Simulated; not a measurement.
Input file:

```yaml
crystal:
  periodic: [false, false, false]
  atoms:
    - {symbol: O, position_ang: [0.000000, 0.000000, 0.000000]}
    - {symbol: C, position_ang: [0.000000, 0.000000, 2.243000]}
basis:
  gaussian: {orbitals: 6-31G}
magnetization: {spin_polarized: false, initial_magnetization: 2}
correlation: {method: ccsdtq, electrons: outside_noble_gas}
```

```sh
$ dft run in.yaml --threads 1 --pin off --events-out ev --progress --plain --max-ram 2393MiB
```

Output:

```
331 factors; integrals over basis functions are off by at most 3.0e-8 eV
mean field evaluation 1: about -3054.1135 eV, gradient 2.6e1 eV
mean field evaluation 2: about -3054.1144 eV, gradient 2.6e1 eV
mean field evaluation 4: about -3056.4593 eV, gradient 1.3e1 eV
mean field evaluation 8: about -3057.4791 eV, gradient 5.0e-1 eV
mean field evaluation 16: about -3057.4804 eV, gradient 2.2e-6 eV
mean field evaluation 32: about -3054.1289 eV, gradient 2.7e1 eV
mean field evaluation 64: about -3057.4804 eV, gradient 2.3e-6 eV
mean field evaluation 96: about -3053.0295 eV, gradient 2.5e1 eV
mean field evaluation 128: about -3057.4805 eV, gradient 1.3e-1 eV
mean field evaluation 160: about -3057.3811 eV, gradient 4.8e-1 eV
...
cycle  86  -6.09239810 eV  change   -5.0e-7 eV  update   2.5e-6
cycle   1  -6.09239885 eV  update   1.4e-6
cycle   2  -6.09239886 eV  change   -8.7e-9 eV  update   1.5e-6
cycle   3  -6.09239925 eV  change   -3.9e-7 eV  update   1.0e-6
cycle   4  -6.09240008 eV  change   -8.3e-7 eV  update   1.3e-6
cycle   5  -6.09240031 eV  change   -2.3e-7 eV  update   7.6e-7
cycle   6  -6.09240032 eV  change   -8.5e-9 eV  update   8.0e-7
cycle   7  -6.09240068 eV  change   -3.6e-7 eV  update   1.1e-6
cycle   8  -6.09240092 eV  change   -2.4e-7 eV  update   6.9e-7
cycle   9  -6.09240121 eV  change   -2.9e-7 eV  update   5.7e-7
WARN: these amplitudes may be one of several solutions (largest doubles amplitude 0.78, level shift 1.70 eV)
Total energy: -3063.63308453 eV, -112.5864392513 hartree
```

Ran on 1 thread of Arm Neoverse V1, shared host: 2.2 min wall, 0.38 GiB peak host memory.
